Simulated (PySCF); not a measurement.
Peak assignment

Atoms are numbered as in `[CH3:1][CH2:2][PH:3][CH2:4][CH3:5]`. Hydrogens are named by the atom that carries them.

PySCF calculation with NMR shieldings at B97-2/pcSseg-2/GIAO and geometry: PBE0-D3(BJ)/def2-TZVP; a single conformation, equivalent nuclei averaged, non-relativistic, gas phase.

δ = σ(ref) − σ, references computed at the same level: ¹³C (185.38 ppm) and ¹H (31.64 ppm) vs TMS.

(1) Assign these signals to the numbered atoms. ¹³C{¹H} NMR (computed): δ 22.4, 14.4.

(2) Assign these signals to the numbered atoms. ¹H NMR (600 MHz, computed): δ 3.10 (m, 1H), 1.61 (m, 4H), 1.18 (m, 6H).

Results:

(1) 
```tsv
δ (ppm)	atoms	environment	reason
22.4	C2/C4	sp3 CH2 bonded to P	–
14.4	C1/C5	methyl carbon	aliphatic region, no heteroatom directly attached
```

(2) 
3.10 → H(P3), hydrogen on a phosphorus bonded to 2 C
1.61 → H(C2)/H(C4), hydrogen on an sp3 CH2 bonded to P
1.18 → H(C1)/H(C5), hydrogen on a methyl carbon

Splittings by ³¹P in the carbon and heteronuclear signals aren't shown, as no couplings were computed. Shifts are as computed. Against solution values, carbons near 30 ppm lie about +3 ppm off and those near 130 ppm about +7 ppm. Of 1211 compounds with measured shifts, 218 miss one by over three times the rms of a fit or turn the order of signals round; such compounds aren't used in these exercises. Multiplicities follow the n + 1 count of equivalent neighbours, as no J values were calculated; m marks all less simple cases, F and P coupling included.

The B97-2/pcSseg-2 NMR shielding run behind this (16 atoms in its input) took 47 s (wall time) on one thread of Arm Neoverse V1, with a peak memory of 1.5 GiB. The host was shared with other jobs.
